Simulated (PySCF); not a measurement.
H₂S, triplet, at the geometry of the source list (a higher spin typed on purpose: for a closed-shell molecule this is an excited state).

PySCF was given this input:
```python
from pyscf import gto, scf, cc

mol = gto.M(
    atom='''
S    -0.036100    0.612300   -0.000000
H    -0.937100   -0.362400   -0.000000
H     0.973200   -0.249900    0.000000
''',
    basis='6-31g**',
    charge=0,
    spin=2,
    verbose=4,
)

mf = scf.UHF(mol)
mf.kernel()

mycc = cc.CCSD(mf, frozen=5)
mycc.kernel()
et = mycc.ccsd_t()
print('E(CCSD(T)) = %.10f' % (mycc.e_tot + et))
```

### Question
What does this run give for the MP2 correlation energy, coupled-cluster correlation energy (without the perturbative part), nuclear repulsion energy, SCF-reference <S^2>?

### Answer

```json
{
 "MP2 correlation energy": "-0.1165 Eh",
 "coupled-cluster correlation energy (without the perturbative part)": "-0.1408 Eh",
 "nuclear_repulsion_energy": "13.0337 Eh",
 "SCF-reference <S^2>": "2.016"
}
```

These values belong to the state on which the SCF converged, which isn't shown to be the lowest.
